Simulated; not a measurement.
This geometry of CH6N2OS (11 atoms, charge 0, multiplicity 1) is a first-order saddle point.

These are results of RKS B3LYP-D4/STO-3G, not measurements.

```xyz
11
Properties=species:S:1:pos:R:3
N -0.850 0.944 0.298
C 0.225 0.111 -0.223
N 0.572 -0.841 0.933
O 1.454 0.840 -0.573
S -0.215 -0.688 -1.856
H -1.084 0.901 1.301
H -1.447 1.503 -0.330
H -0.224 -1.544 0.973
H 1.377 -1.423 0.560
H 1.634 1.342 0.306
H -1.379 -1.201 -1.370
```

Question: Which two structures does it join? (They come from a converged band through this point; their orientation in space is the band's.)

Answer: No bond is made or broken. The height of N1 over the plane of its neighbours goes from 0.49 to -0.47 Å. The two ends are copies of one structure, up to a mirror image or an exchange of like atoms.

Image 0:

```xyz
11
Properties=species:S:1:pos:R:3
N -1.129 0.661 0.306
C 0.183 0.081 -0.234
N 0.683 -0.820 0.887
O 1.232 1.067 -0.494
S -0.161 -0.698 -1.881
H -0.846 1.152 1.206
H -1.343 1.474 -0.343
H -0.159 -1.390 1.188
H 1.314 -1.538 0.426
H 1.665 1.122 0.437
H -1.374 -1.169 -1.477
```

Image 10:

```xyz
11
Properties=species:S:1:pos:R:3
N -0.609 1.112 0.529
C 0.168 0.060 -0.251
N 0.217 -1.148 0.691
O 1.470 0.643 -0.575
S -0.525 -0.499 -1.877
H -1.457 0.607 0.916
H -1.022 1.767 -0.195
H 0.971 -1.772 0.278
H 0.685 -0.774 1.570
H 1.583 1.288 0.216
H -1.415 -1.342 -1.281
```

Question: How far does it lie above each of them?

Answer: 38.9 kJ/mol above the first and 38.9 kJ/mol above the second. This is the barrier of this one path; another mechanism may lie lower. Limits of this set-up: minimal basis.

Run time: 4.6 min on 1 thread of Arm Neoverse V1, on a shared host, peak memory 0.1 GiB.
